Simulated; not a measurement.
Job for the program: R-B3LYP/def2-TZVPPD on H2O (SMILES O) with ghost functions. Files ending in .json are basis or fitting sets from the Basis Set Exchange.

Input:
```yaml
crystal:
  periodic: [false, false, false]
  atoms:
    - {symbol: O, position_ang: [0.46462237, 0.31230193, 0.34750096]}
    - {symbol: H, position_ang: [0.07303512, -0.46952391, -0.05624283]}
    - {symbol: H, position_ang: [-0.11752488, 1.04178970, 0.10951450]}
basis:
  gaussian:
    orbitals: def2-TZVPPD.json
    ghost_atoms:
      - {symbol: Si, position_ang: [-0.20126420, -0.10656724, 3.37989155]}
      - {symbol: H, position_ang: [-0.58975504, -1.32142809, 2.62934184]}
      - {symbol: H, position_ang: [-0.56353061, -0.31140568, 4.80520690]}
      - {symbol: H, position_ang: [-0.95630696, 1.06377846, 2.87929855]}
      - {symbol: H, position_ang: [1.25319011, 0.12701262, 3.28602047]}
hamiltonian:
  xc: {name: B3LYP}
scf: {lower_state_search: off}
```

Question: Predict the final total energy.

Answer: -76.4695 hartree.
